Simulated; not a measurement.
Atom: strontium atom, Sr, net charge 0, singlet state.

Basis-set convergence of Hartree-Fock and CCSD(T) correlation energies (hartree) with the program. Correlated levels leave the core frozen unless marked. No spin-orbit coupling. Frozen are the shells of the preceding noble gas and the d and f shells that filled before the atom's block. The outer core of K, Ca and their heavier congeners is not correlated, a term that matters for these elements. Past Kr the def2 sets carry scalar-relativistic core potentials.

The Hartree-Fock reference is unstable (checked in the largest basis), which strains HF and MP2. 

```csv
basis,functions,E(HF),"E(corr, CCSD(T))"
def2-SVP,23,-30.33878,-0.02461
def2-TZVPP,40,-30.34712,-0.02568
def2-QZVPP,63,-30.34716,-0.02595
```

Extrapolating the two largest sets (X = 3 and 4) as X^-3: E(corr) = (64·(-0.02595) - 27·(-0.02568))/37 = -0.0261 Eh, an estimate of the basis-set limit. The largest set recovers 99.2 % of it, the smallest 94.1 %.
